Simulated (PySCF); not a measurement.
C3H5N.
SMILES: `C[C@@H]1C=N1`

The closed-shell ground state was solved at several levels (PySCF, density fitting, gas phase, non-relativistic). Isolated species at its PBE0-D3(BJ)/def2-SVP geometry, gas phase.

```tsv
level	basis functions	total energy (Eh)	HOMO (eV)	LUMO (eV)	gap (eV)	dipole (D)
mPW1PW91/pcSseg-2	214	-172.0204	-7.65	-0.60	7.05	2.19
B3LYP/pcJ-1	158	-172.0078	-7.34	-0.69	6.65	2.22
wB97X-D/def2-SVPD	120	-171.8211	-9.56	1.33	10.89	2.26
```

**Question.** Estimate the row for PBE0/pcSseg-1, a basis of 93 functions; the other rows only guide the guess.

**Answer.** Total energy -171.7712 Eh, HOMO -7.59 eV, LUMO -0.42 eV, gap 7.17 eV, dipole 2.23 D.

**Question.** Over all these levels, which gives the widest orbital gap and which the narrowest?

**Answer.** wB97X-D/def2-SVPD (range-separated hybrid) has the widest, 10.89 eV, and B3LYP/pcJ-1 (global hybrid, 20 % exact exchange) the narrowest, 6.65 eV. Functional and basis both differ between the two, so the spread mixes both effects.

**Question.** How far do the dipole and the HOMO energy spread over the levels?

**Answer.** The dipole runs from 2.19 to 2.26 D (mean 2.23 D) and the HOMO from -9.56 to -7.34 eV.

Note: wB97X-D ran without an empirical dispersion term, which enters the total energy and its gradient alone.

Wall time of the runs with 9 atoms in the input: PBE0/pcSseg-1 NMR shielding, 4.6 s; mPW1PW91/pcSseg-2 NMR shielding, 13 s; B3LYP/pcJ-1 indirect spin-spin coupling, 14 s; TDDFT wB97X-D/def2-SVPD, 24 s. They ran on one thread (processor not recorded). This isn't a like-for-like benchmark.
